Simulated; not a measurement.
Species: CF₂, charge 0, multiplicity 1. 
Structure (B3LYP-D3(BJ)/def2-TZVP minimum search):
SMILES: F[C]F
```xyz
3

F     -1.0201    -0.2528     0.0305
C     -0.0313     0.5961     0.0011
F      1.0410    -0.1446    -0.0312
```

Total electronic energies in hartree. Valence correlation only, unless marked. Spin-orbit coupling is left out. Non-relativistic. CBS marks a two-point X^-3 extrapolation of the correlation energy; Hartree-Fock from the larger set.

The Hartree-Fock reference is unstable (checked in the largest basis), which strains HF and MP2. 

```json
[
 {"level": "LC-wPBE-D4/def2-TZVPD", "program": "unnamed code + dftd4", "energy (Eh)": "[?]"},
 {"level": "MP2/cc-pVDZ", "program": "unnamed code", "energy (Eh)": "-237.15711"},
 {"level": "MP2/aug-cc-pVTZ", "program": "unnamed code", "energy (Eh)": "-237.40712"},
 {"level": "MP2/cc-pVTZ", "program": "unnamed code", "energy (Eh)": "-237.38874"},
 {"level": "RI-MP2/aug-cc-pVTZ", "program": "unnamed code", "energy (Eh)": "-237.40690"},
 {"level": "RI-MP2/CBS(cc-pVTZ,cc-pVQZ)", "program": "unnamed code", "energy (Eh)": "-237.5040"},
 {"level": "CCSD/cc-pwCVTZ", "program": "unnamed code", "energy (Eh)": "-237.41191"},
 {"level": "CCSD/CBS(cc-pVTZ,cc-pVQZ)", "program": "unnamed code", "energy (Eh)": "-237.5039"},
 {"level": "CCSD(T)/CBS(aug-cc-pVTZ,aug-cc-pVQZ)", "program": "unnamed code", "energy (Eh)": "-237.5336"}
]
```

Task: Some entries are withheld; supply them.

Result: 
- LC-wPBE-D4/def2-TZVPD, energy (Eh): -237.67029
